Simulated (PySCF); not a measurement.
Telling isomers of C$_{8}$H$_{6}$ apart by NMR

[PySCF: geometry from GFN2-xTB; NMR shieldings at PBE0/pcSseg-1/GIAO; B3LYP/pcJ-1 coupling constants (spin–dipole term left out of most H,H and C,H couplings); non-relativistic; gas phase; single conformer; one averaged value for each set of equivalent atoms]

References, each an isolated molecule treated in the same way: TMS for ¹H (31.72 ppm), ¹³C (186.93 ppm). Multiplet labels drop J under 1 Hz and among equivalent protons, and merge close values. Unscaled 3J(H,H) run several per cent high. Where no couplings were computed, multiplicities follow the n + 1 count of equivalent neighbours, and m marks all less simple cases (inequivalent or close neighbours, rings, F or P nearby). Shifts are as computed. Against solution values, carbons near 30 ppm lie about +3 ppm off and those near 130 ppm about +5 ppm. Of 1211 compounds with measured shifts, 218 miss one by over three times the rms of a fit or turn the order of signals round; such compounds aren't used in these exercises.

(1) Tabulate the signals of `C#Cc1ccccc1`, `C#CC1=C(C#C)CC1` and their relative energies.

(2) What is the quickest way to tell C#Cc1ccccc1 from C#CC1=C(C#C)CC1?

Answers

(1) 
| SMILES | carbon types | δC | δH | E rel. (kcal/mol) |
| --- | --- | --- | --- | --- |
| C#Cc1ccccc1 | 2×C 6×CH | 139.6, 134.0, 133.8, 126.9, 89.2, 87.4 | 7.90 (d, 2H), 7.63 (m, 2H), 7.61 (m, 1H), 2.81 (s, 1H) | 0.0 |
| C#CC1=C(C#C)CC1 | 4×C 2×CH 2×CH2 | 142.1, 96.1, 82.6, 33.5 | 3.20 (m, 2H), 2.60 (m, 4H) | 74.8 |

Energies are electronic energies at PBE0/pcSseg-1 on these geometries, without zero-point or thermal terms, each for the one conformer computed, which needn't be the lowest.

(2) Count the carbon signals: 6 against 4. The first has an aromatic CH at 139.6 ppm, the second an allylic sp3 CH2 at 33.5 ppm. Their most deshielded carbons lie at 139.6 and 142.1 ppm. In the proton spectra the most deshielded non-exchanging signals are 7.90 (d, 2H) and 3.20 (m, 2H).

Wall time of the runs with 14 atoms in the input: PBE0/pcSseg-1 NMR shielding (2 runs), 14 to 16 s each; B3LYP/pcJ-1 indirect spin-spin coupling, 36 s. They ran on one thread of Arm Neoverse V2 or Intel Xeon 6975P-C (where recorded). Each time covers all that its run computed. Some hosts were shared with other jobs, which can slow a run.
